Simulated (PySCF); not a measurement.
## Static response to an electric field

Species: C5H11P.
Cartesian coordinates in Å at the PBE0-D3(BJ)/def2-SVP level; atoms count from 1:
```xyz
17
C5H11P angstrom
C      3.3235   -0.3298   -0.7764
C      2.5038   -0.3334    0.2767
C      1.0802   -0.7807    0.2569
P     -0.0811    0.6648    0.5217
C     -1.7070   -0.1659    0.1519
C     -2.8486    0.8335    0.0302
H      4.3511    0.0328   -0.6919
H      2.9979   -0.6902   -1.7581
H      2.8738    0.0468    1.2373
H      0.8882   -1.4758    1.0931
H      0.8417   -1.3095   -0.6799
H      0.1130    1.2580   -0.7656
H     -1.8974   -0.8581    0.9901
H     -1.6269   -0.7844   -0.7575
H     -2.9672    1.4229    0.9527
H     -2.6761    1.5429   -0.7950
H     -3.8041    0.3235   -0.1681
```

Level: CAM-B3LYP/def2-SVPD (PySCF), static field, nuclei fixed, core orbitals frozen in the response. The polarisability tensor in these axes (au):

```
x   116.29  -4.85  -8.24
y    -4.85  77.00   1.38
z    -8.24   1.38  80.10
```

**Question.** Diagonalise the tensor; give its mean and Δα, where Δα² is half the sum of the squared differences of the eigenvalues.

**Answer.** Principal values 76.34, 78.36 and 118.68 au; mean 91.13 au = 13.50 Å³ = 15.02 × 10⁻⁴⁰ C²·m²/J; Δα = 41.37 au (45 % of the mean).

**Question.** What is the dipole moment, and where does it point?

**Answer.** (-0.69, -1.01, -0.55) D, 1.34 D in size, pointing from the negative to the positive side. Measured along this direction, the outermost atoms are H9 and H7 at the negative end and H17 and H14 at the positive end.

**Question.** Refractivity n − 1 of an ideal gas of it at 500 K and 1 atm, from the electronic α?

**Answer.** N = p/kT = 1.4678 × 10¹⁹ cm⁻³, so n − 1 = 2π × N × 13.50 × 10⁻²⁴ cm³ = 1245 × 10⁻⁶ at long wavelengths.

**Question.** Traceless (Buckingham) quadrupole moment about the centre of nuclear charge: eigenvalues?

**Answer.** -4.09, 1.26, 2.84 D·Å. The values depend on the origin, since the dipole doesn't vanish. The electronic extent ⟨r²⟩ about the same centre is 1159 bohr², a root-mean-square distance of 2.41 Å for the 56 electrons.

**Question.** In TDDFT the mean static polarisability is Σ f/ω² over all singlet excitations (ω in hartree). How much of it do the 10 lowest give? Their energies (eV) and oscillator strengths: 6.20, 0.0219; 6.44, 0.1291; 6.49, 0.0214; 7.04, 0.0554; 7.16, 0.4152; 7.39, 0.1058; 7.48, 0.0506; 7.69, 0.0604; 7.86, 0.0324; 7.94, 0.0430.

**Answer.** They add up to 13.68 au, 15.0 % of the 91.13 au; the largest single term is 6.00 au, from the state at 7.16 eV. Terms in order: 0.42, 2.31, 0.38, 0.83, 6.00, 1.44, 0.67, 0.76, 0.39, 0.51 au. Higher excitations give the rest. The strengths listed sum to 0.935.

The structure is a single PBE0-D3(BJ)/def2-SVP conformer in the gas phase; no vibrational or solvent corrections.

These values come from a run that also computed excited states and ΔSCF ions. Hardware: one thread, AMD EPYC 9R45 (x86_64), shared host with 96 logical CPUs at a one-minute load of 35. Cost: 74 s (grids of density and orbitals included), 1.0 GiB resident at most.
